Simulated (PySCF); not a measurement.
Donors bound to In(H)3. Isolated molecules, 0 K electronic values unless said otherwise. One relaxed conformer stands for each flexible species; it need not be the lowest. Strings in code marks are SMILES.

Calculation: PBE-D3(BJ)/def2-TZVP // PBE0-D4/def2-SVP (PySCF). 

A: free base H2S (`S`)
B: free base CH3OH (`CO`)
C: free base S(CH3)2
D: free Lewis acid (`[InH3]`)
E: free base H2O (`O`)
F: adduct with CH3CN ([In(H)3(CH3CN)])

Question: Pick the species with the highest dipole moment.

Answer: F (7.12 D); next is E (2.05 D).
